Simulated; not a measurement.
**A rate constant, worked out**

An elementary step of SiH4O, singlet (SiH₄O ([OH][SiH3]) → SiH₂ + H₂O (still joined by a long Si–O bond); Si–O, Si–H broken or loosened, O–H formed or tightened). The start structure is the reactant molecule, and the electronic barrier above it is 3.594 eV by CCSD(T) at an estimated basis limit (MP2 extrapolated from triple and quadruple zeta, plus CCSD(T) − MP2 in triple zeta). Basis: def2-TZVPP and def2-QZVPP; cores frozen in the correlated methods. Extrapolation: Hartree–Fock as exp(−7.88 √X), correlation as X^−2.97. Harmonic wavenumbers at PBE0-D4/def2-TZVP, in cm⁻¹:

Start: 196, 680, 719, 848, 908, 947, 967, 993, 2208, 2212, 2259, 3931.

Saddle: 1525i, 361, 528, 591, 747, 838, 982, 1097, 1917, 2145, 2168, 3806.

Work out the transition-state-theory rate constant at 900 K from these numbers alone (harmonic vibrations; rotation, path degeneracy and anharmonicity left out), and the Wigner tunnelling factor. Use 1 cm⁻¹ = 1.2398 × 10⁻⁴ eV and k_B = 8.617 × 10⁻⁵ eV/K.

Zero-point energies, half the sums: start 16868/2 cm⁻¹ = 1.0457 eV; saddle, real modes only, 15180/2 cm⁻¹ = 0.9410 eV.
Barrier with zero-point energy: 3.594 + 0.9410 − 1.0457 = 3.4893 eV.
k_BT = 0.07756 eV, so the barrier is 44.99 k_BT.
Vibrational partition functions from the zero-point level, ln q = −Σ ln(1 − exp(−hν/k_BT)): start 3.476, saddle 3.082.
k = (k_BT/h) exp(ln q‡ − ln q) exp(−E0/k_BT), with log₁₀(k_BT/h in s⁻¹) = 13.27: log₁₀ k = 13.27 + (-0.394 − 44.99)/2.3026 = -6.44, so k ≈ 4 × 10^(-7) s⁻¹.
Wigner factor: 1 + (hν‡/k_BT)²/24 = 1 + (2.44)²/24 = 1.25. A change of 1 kcal/mol (0.043 eV) in the barrier would change k by a factor of 1.7 at this temperature.

The T1 diagnostic stays at or below 0.016. The restricted Hartree–Fock reference is unstable towards an unrestricted one at one or more of these structures.

Losses and insertions of silylenes and their heavier kin drive the gas-phase chemistry of silicon and germanium vapour deposition.

Labels in which every atom is bracketed show which atoms are joined, not bond orders.

For scale, one of the runs: CCSD(T)/def2-TZVPP, 129 basis functions, launched by `dft run in.yaml --threads 2 --pin off --events-out ev --progress --plain --max-ram 4352MiB`. The run took about 6 s on 2 CPU threads of an Arm Neoverse V1 (shared host).
